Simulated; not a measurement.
## Relaxing ZnSn2

These are results of DFT PBE, scalar-relativistic, plane waves, PAW, not measurements. Cutoff 420 eV, Γ-centred k mesh, Gaussian smearing, no spin polarisation in the final step.

ZnSn2 was placed on the cadmium chloride structure type (R-3m, No. 166), with Zn in place of Cd, Sn in place of Cl, at a guessed volume.

```
Zn Sn
1.0
     1.86412    1.07625    5.63012
    -1.86412    1.07625    5.63012
     0.00000   -2.15250    5.63012
Zn Sn
1 2
Direct
  0.00000 0.00000 0.00000
  0.75000 0.75000 0.75000
  0.25000 0.25000 0.25000
```

Cell and atoms relax at zero pressure; the relaxation can't lower the symmetry of the start. After a coarse first stage the cell is made exact in the group found at 0.06 Å.

Energies over the elements count from the elements' standard structures at the same level, with no empirical corrections.

(1) What does it relax into?

(2) What are its volume, energy, density and gap?

Results:

(1) It keeps R-3m (No. 166), but not the shape of the type it started on. Conventional cell: a = 4.751 Å, c = 11.897 Å. Zn has 8 Sn at 2.93–2.94 Å; around Sn lie 4 Zn at 2.93–2.94 Å and 6 Sn at 3.35–3.42 Å.

Space group R-3m:H (No. 166). a = 4.751 Å, b = 4.751 Å, c = 11.897 Å, α = 90.00°, β = 90.00°, γ = 120.00°
```json
{"atom": "Zn", "site": "3a", "symmetry": "-3m", "x": "0.0000", "y": "0.0000", "z": "0.0000"}
{"atom": "Sn", "site": "6c", "symmetry": "3m", "x": "0.0000", "y": "0.0000", "z": "0.7525"}
```

(2) The volume per atom is 25.84 Å³. The density is 6.49 g/cm³, the energy over the elements is 0.07 eV/atom and the gap on the 12×12×12 mesh is 0 eV (a metal).

The final run used a 12×12×12 mesh on its 3-atom cell and 0.10 eV smearing. The k mesh leaves about 4 meV/atom of noise in metals. Symmetry constrained the relaxation, so the result can be a saddle point.

Cost: 3 runs of about 5.7 core-minutes in all, on Arm Neoverse V2 (shared hosts).